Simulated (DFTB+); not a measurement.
# C3H4O2 (SMILES OC1=CCO1) at DFTB2, part 2 of 2

DFTB+ 25.1. The steps go on from the part before.

### 3 The distorted shape at the same level

geo.gen reads:

```
9 C
O C H
   1  1      0.182572      2.551669     -1.042753
   2  2      0.093860      0.706430     -0.294640
   3  2      0.916640     -0.304110     -0.001550
   4  2     -0.303300     -1.055750      0.462250
   5  1     -1.086890      0.110250      0.101930
   6  3     -0.709878      2.919349     -1.070393
   7  3      1.958530     -0.513810     -0.057930
   8  3     -0.607160     -1.921830     -0.124280
   9  3     -0.385240     -1.261990      1.528590
```

dftb_in.hsd reads:

```
Geometry = GenFormat {
  <<< "geo.gen"
}
Hamiltonian = DFTB {
  SCC = Yes
  SlaterKosterFiles = Type2FileNames {
    Prefix = "slakos/"
    Separator = ""
    Suffix = ".spl"
    LowerCaseTypeName = Yes
  }
  MaxAngularMomentum = {
    O = "p"
    C = "p"
    H = "s"
  }
  SCCTolerance = 1e-08
  MaxSCCIterations = 300
  Filling = Fermi {
    Temperature [K] = 300
  }
  SpinPolarisation = Colinear {
    UnpairedElectrons = 0
  }
  SpinConstants = {
    ShellResolvedSpin = No
    O = -0.028
    C = -0.023
    H = -0.072
  }
}
Analysis = {
  PrintForces = Yes
}
Options = {
  WriteResultsTag = Yes
}
ParserOptions = {
  ParserVersion = 14
}
```

Run with:

```console
$ dftb+ > run.log
```

Output:

```text
|  DFTB+ development version (commit: a23bfb2)

Reading input file 'dftb_in.hsd'
Parser version: 14

--------------------------------------------------------------------------------
Reading SK-files:
./slakos/oo.spl
./slakos/oc.spl
./slakos/oh.spl
./slakos/cc.spl
./slakos/ch.spl
./slakos/hh.spl
Done.

Processed input in HSD format written to 'dftb_pin.hsd'

Starting initialization...
--------------------------------------------------------------------------------
OpenMP threads:              1
Chosen random seed:          1714116262
Current stacksize:           unlimited
Mode:                        Static calculation
Self consistent charges:     Yes
SCC-tolerance:                 0.100000E-07
Max. scc iterations:                    300
Shell resolved Hubbard:      No
Spin polarisation:           Yes
Nr. of up electrons:            14.000000
Nr. of down electrons:          14.000000
Periodic boundaries:         No
Electronic solver:           Relatively robust
Mixer:                       Broyden mixer
Mixing parameter:                  0.200000
Nr. of chrg. vec. in memory:            300
Max. SCC-cycles:                        300
Electronic temperature:              0.950045E-03 H      0.258520E-01 eV
Initial charges:             Set automatically (system chrg:   0.000E+00)
Included shells:             O:  s, p
                             C:  s, p
                             H:  s
Spin coupling constants:     O   1(s)-1(s):  -0.280000E-01
                             O   1(s)-2(p):  -0.280000E-01
                             O   2(p)-1(s):  -0.280000E-01
                             O   2(p)-2(p):  -0.280000E-01
                             C   1(s)-1(s):  -0.230000E-01
                             C   1(s)-2(p):  -0.230000E-01
                             C   2(p)-1(s):  -0.230000E-01
                             C   2(p)-2(p):  -0.230000E-01
                             H   1(s)-1(s):  -0.720000E-01
Extra options:
                             Mulliken analysis
                             Force calculation
Force type                   original

--------------------------------------------------------------------------------

***  Geometry step: 0

 iSCC Total electronic   Diff electronic      SCC error
    1   -0.13344541E+02    0.00000000E+00    0.53593760E+00
    2   -0.12926508E+02   -0.13344541E+02    0.86490349E+00
    3   -0.13395716E+02    0.41803205E+00    0.16381376E+00
    4   -0.13410535E+02   -0.46920747E+00    0.46737073E-01
    5   -0.13411243E+02   -0.14818761E-01    0.24366053E-01
    6   -0.13411226E+02   -0.70845660E-03    0.20031210E-01
    7   -0.13411506E+02    0.17363214E-04    0.35664986E-02
    8   -0.13411513E+02   -0.28048886E-03    0.92253010E-03
    9   -0.13411514E+02   -0.68350686E-05    0.40215624E-03
   10   -0.13411514E+02   -0.53637978E-06    0.95892715E-04
   11   -0.13411514E+02   -0.84905732E-07    0.33698197E-04
   12   -0.13411514E+02   -0.35781120E-08    0.27669691E-04
   13   -0.13411514E+02    0.12701484E-09    0.11271555E-05
   14   -0.13411514E+02   -0.54602367E-09    0.78897195E-08

Total Energy:                      -13.1098218330 H         -356.7364 eV
Extrapolated to 0K:                -13.1098218330 H         -356.7364 eV
Total Mermin free energy:          -13.1098218330 H         -356.7364 eV
Force related energy:              -13.1098218330 H         -356.7364 eV

--------------------------------------------------------------------------------
--------------------------------------------------------------------------------
SCC                                    +       0.01 ( 86.0%)       0.02 ( 92.0%)
--------------------------------------------------------------------------------
Missing                                +       0.00 ( 14.0%)       0.00 (  8.0%)
Total                                  =       0.01 (100.0%)       0.03 (100.0%)
--------------------------------------------------------------------------------
```

detailed.out:

```text
Fermi distribution function

Calculation with static geometry

********************************************************************************
 iSCC Total electronic   Diff electronic      SCC error
   14   -0.13411514E+02   -0.54602367E-09    0.78897195E-08
********************************************************************************

 Total charge:     0.00000000

 Atomic gross charges (e)
 Atom           Charge
    1      -0.44008257
    2       0.28748881
    3      -0.27871092
    4       0.13163248
    5      -0.24986033
    6       0.29866847
    7       0.12335118
    8       0.06374516
    9       0.06376771

Nr. of electrons (up):     14.00000000
Atom populations (up)
 Atom       Population
    1       3.22004129
    2       1.85625559
    3       2.13935546
    4       1.93418376
    5       3.12493016
    6       0.35066576
    7       0.43832441
    8       0.46812742
    9       0.46811615

l-shell populations (up)
 Atom Sh.   l       Population
    1   1   0       0.91460287
    1   2   1       2.30543842
    2   1   0       0.63507690
    2   2   1       1.22117869
    3   1   0       0.61899410
    3   2   1       1.52036136
    4   1   0       0.60253161
    4   2   1       1.33165215
    5   1   0       0.87766671
    5   2   1       2.24726346
    6   1   0       0.35066576
    7   1   0       0.43832441
    8   1   0       0.46812742
    9   1   0       0.46811615

Orbital populations (up)
 Atom Sh.   l   m       Population  Label
    1   1   0   0       0.91460287  s
    1   2   1  -1       0.62031458  p_y
    1   2   1   0       0.93438283  p_z
    1   2   1   1       0.75074101  p_x
    2   1   0   0       0.63507690  s
    2   2   1  -1       0.36917470  p_y
    2   2   1   0       0.44604131  p_z
    2   2   1   1       0.40596268  p_x
    3   1   0   0       0.61899410  s
    3   2   1  -1       0.47723586  p_y
    3   2   1   0       0.59526962  p_z
    3   2   1   1       0.44785588  p_x
    4   1   0   0       0.60253161  s
    4   2   1  -1       0.40571961  p_y
    4   2   1   0       0.47091954  p_z
    4   2   1   1       0.45501300  p_x
    5   1   0   0       0.87766671  s
    5   2   1  -1       0.63185955  p_y
    5   2   1   0       0.86820004  p_z
    5   2   1   1       0.74720387  p_x
    6   1   0   0       0.35066576  s
    7   1   0   0       0.43832441  s
    8   1   0   0       0.46812742  s
    9   1   0   0       0.46811615  s

Nr. of electrons (down):     14.00000000
Atom populations (down)
 Atom       Population
    1       3.22004129
    2       1.85625559
    3       2.13935546
    4       1.93418376
    5       3.12493016
    6       0.35066576
    7       0.43832441
    8       0.46812742
    9       0.46811615

l-shell populations (down)
 Atom Sh.   l       Population
    1   1   0       0.91460287
    1   2   1       2.30543842
    2   1   0       0.63507690
    2   2   1       1.22117869
    3   1   0       0.61899410
    3   2   1       1.52036136
    4   1   0       0.60253161
    4   2   1       1.33165215
    5   1   0       0.87766671
    5   2   1       2.24726346
    6   1   0       0.35066576
    7   1   0       0.43832441
    8   1   0       0.46812742
    9   1   0       0.46811615

Orbital populations (down)
 Atom Sh.   l   m       Population  Label
    1   1   0   0       0.91460287  s
    1   2   1  -1       0.62031458  p_y
    1   2   1   0       0.93438283  p_z
    1   2   1   1       0.75074101  p_x
    2   1   0   0       0.63507690  s
    2   2   1  -1       0.36917470  p_y
    2   2   1   0       0.44604131  p_z
    2   2   1   1       0.40596268  p_x
    3   1   0   0       0.61899410  s
    3   2   1  -1       0.47723586  p_y
    3   2   1   0       0.59526962  p_z
    3   2   1   1       0.44785588  p_x
    4   1   0   0       0.60253161  s
    4   2   1  -1       0.40571961  p_y
    4   2   1   0       0.47091954  p_z
    4   2   1   1       0.45501300  p_x
    5   1   0   0       0.87766671  s
    5   2   1  -1       0.63185955  p_y
    5   2   1   0       0.86820004  p_z
    5   2   1   1       0.74720387  p_x
    6   1   0   0       0.35066576  s
    7   1   0   0       0.43832441  s
    8   1   0   0       0.46812742  s
    9   1   0   0       0.46811615  s

Spin  up
Fermi level:                        -0.1695110817 H           -4.6126 eV
Band energy:                        -6.2787857691 H         -170.8545 eV
TS:                                  0.0000000000 H            0.0000 eV
Band free energy (E-TS):            -6.2787857691 H         -170.8545 eV
Extrapolated E(0K):                 -6.2787857691 H         -170.8545 eV
Input / Output electrons (up):     14.0000000000     14.0000000000

Spin  down
Fermi level:                        -0.1695110817 H           -4.6126 eV
Band energy:                        -6.2787857691 H         -170.8545 eV
TS:                                  0.0000000000 H            0.0000 eV
Band free energy (E-TS):            -6.2787857691 H         -170.8545 eV
Extrapolated E(0K):                 -6.2787857691 H         -170.8545 eV
Input / Output electrons (down):     14.0000000000     14.0000000000

Energy H0:                         -13.4387878027 H         -365.6880 eV
Energy SCC:                          0.0272740673 H            0.7422 eV
Energy SPIN:                         0.0000000000 H            0.0000 eV
Total Electronic energy:           -13.4115137354 H         -364.9459 eV
Repulsive energy:                    0.3016919024 H            8.2095 eV
Total energy:                      -13.1098218330 H         -356.7364 eV
Extrapolated to 0:                 -13.1098218330 H         -356.7364 eV
Total Mermin free energy:          -13.1098218330 H         -356.7364 eV
Force related energy:              -13.1098218330 H         -356.7364 eV

Non-constrained calculation

SCC converged

Total Forces
    1      0.030455266717     -0.083446719663      0.029228679468
    2     -0.010766418505      0.112974435804     -0.043634192505
    3      0.029108898137     -0.020568692692      0.004301740944
[... 5 lines of this table left out ...]
    9     -0.000211315843     -0.001743330121      0.011700511179

Maximal derivative component:        0.112974E+00 au

Dipole moment:   -0.20956051   -0.74843880    0.32638710 au
Dipole moment:   -0.53264972   -1.90234184    0.82959332 Debye
```

Run time: 0.08 s. Hardware: 1 thread of Intel Xeon Platinum 8375C at 2.90GHz (Ice Lake), shared host.

### 4 Summary of results

This closing draws on all 2 parts.

At DFTB2:

```
                                                         quantity         value
                                        first shape: total energy  -13.21379 Eh
                                       first shape: dipole moment        0.72 D
                                         first shape: HOMO energy      -5.08 eV
                                         first shape: LUMO energy       0.57 eV
                                       first shape: HOMO–LUMO gap       5.64 eV
                            first shape: largest force on an atom    2.727 eV/Å
                                    distorted shape: total energy  -13.10982 Eh
                                   distorted shape: dipole moment        2.14 D
                                     distorted shape: HOMO energy      -5.94 eV
                                     distorted shape: LUMO energy      -3.28 eV
                                   distorted shape: HOMO–LUMO gap       2.66 eV
                        distorted shape: largest force on an atom    6.252 eV/Å
energy change with the O1–C2 bond stretched from 1.329 to 1.993 Å      2.829 eV
```

With the O1–C2 bond stretched from 1.329 to 1.993 Å the energy rises by 2.83 eV (273 kJ/mol). The first shape isn't relaxed at this level, so the change isn't measured from a minimum. The largest force (first shape) is 2.73 eV/Å: the shape isn't a stationary point for this species at this level. The dipole (first shape) comes from point charges on the atoms alone, without atomic dipoles, so it is partial. Mulliken charges (first shape) run from -0.41 on C3 to +0.44 on C2. The dipole (distorted shape) comes from point charges on the atoms alone, without atomic dipoles, so it is partial. Mulliken charges (distorted shape) run from -0.44 on O1 to +0.30 on H6.
